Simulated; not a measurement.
# HC–C–Si, doublet in cc-pVTZ: errors against UCCSDT(Q)

Geometry: a PBE0/def2-TZVP stationary point for this spin, not checked as a minimum.

```xyz
4

C     0.0000    0.0000    0.7942
C     0.0000    0.0000   -0.4278
Si    0.0000    0.0000   -2.2271
H     0.0000    0.0000    1.8608
```

Basis cc-pVTZ. Correlated methods freeze the noble-gas cores, which leaves 13 electrons in 101 orbitals. Prefix R: restricted or restricted open-shell reference; prefix U: unrestricted.

Full CI isn't at hand for all of this; UCCSDT(Q) serves as the reference, and is uncertain by about the last step of the cluster series. The frozen core follows each run's orbitals, which can shift R against U totals by a few meV.

Unrestricted rows (U) aren't spin-pure: their determinants' ⟨S²⟩ exceeds S(S+1) by up to 0.17, so they mix in states of higher spin.

```
UHF ⟨S²⟩                          : 0.918
T1 diagnostic (RCCSD)             : 0.0239
largest doubles amplitude (RCCSD) : 0.081
T1 diagnostic (UCCSD)             : 0.0393
```

```json
{"level": "RHF", "E − E(UCCSDT(Q)) (kJ/mol)": "1115.5", "share of correlation (%)": "0.00", "wall time": "–"}
{"level": "UHF", "E − E(UCCSDT(Q)) (kJ/mol)": "1093.0", "share of correlation (%)": "2.01", "wall time": "–"}
{"level": "RMP2", "E − E(UCCSDT(Q)) (kJ/mol)": "121.2", "share of correlation (%)": "89.13", "wall time": "–"}
{"level": "UMP2", "E − E(UCCSDT(Q)) (kJ/mol)": "151.1", "share of correlation (%)": "86.45", "wall time": "–"}
{"level": "RCCSD", "E − E(UCCSDT(Q)) (kJ/mol)": "66.5", "share of correlation (%)": "94.03", "wall time": "–"}
{"level": "UCCSD", "E − E(UCCSDT(Q)) (kJ/mol)": "65.8", "share of correlation (%)": "94.10", "wall time": "–"}
{"level": "RCCSD(T)", "E − E(UCCSDT(Q)) (kJ/mol)": "6.5", "share of correlation (%)": "99.41", "wall time": "18 s (H100)"}
{"level": "UCCSD(T)", "E − E(UCCSDT(Q)) (kJ/mol)": "7.7", "share of correlation (%)": "99.31", "wall time": "24 s (H100)"}
{"level": "BCCD(T)", "E − E(UCCSDT(Q)) (kJ/mol)": "6.3", "share of correlation (%)": "99.43", "wall time": "17 s (H100)"}
{"level": "RCCSDT", "E − E(UCCSDT(Q)) (kJ/mol)": "5.2", "share of correlation (%)": "99.53", "wall time": "–"}
{"level": "UCCSDT", "E − E(UCCSDT(Q)) (kJ/mol)": "5.0", "share of correlation (%)": "99.55", "wall time": "–"}
{"level": "RCCSDT(Q)", "E − E(UCCSDT(Q)) (kJ/mol)": "0.2", "share of correlation (%)": "99.98", "wall time": "77 s (H100)"}
```

The correlation energy at UCCSDT(Q), counted from RHF, is -11.561 eV. That run took 59 s on 2 threads of AMD EPYC 7R13 with a shared H100 80 GB, shared host.

Times hold each run's SCF and search for its determinant on a shared host, so for small cases they say little of a method's own cost.

Atomization energy (electronic, same basis, no zero-point term; atoms at the same level, unrestricted beside the R rows where the molecule is a closed shell, with restricted open-shell steps beyond CCSDT(Q)) at UCCSDT(Q): 1539.0 kJ/mol. Errors of other levels:

```
    level  error (kJ/mol)
      RHF          -404.3
      UHF          -418.6
     RMP2            55.1
     UMP2            24.7
    RCCSD           -43.2
    UCCSD           -44.0
 RCCSD(T)            -1.3
 UCCSD(T)            -3.0
  BCCD(T)            -1.1
   RCCSDT            -4.4
   UCCSDT            -4.6
RCCSDT(Q)             0.3
```

This basis is far from its limit, so the value isn't to be set against a measured one.
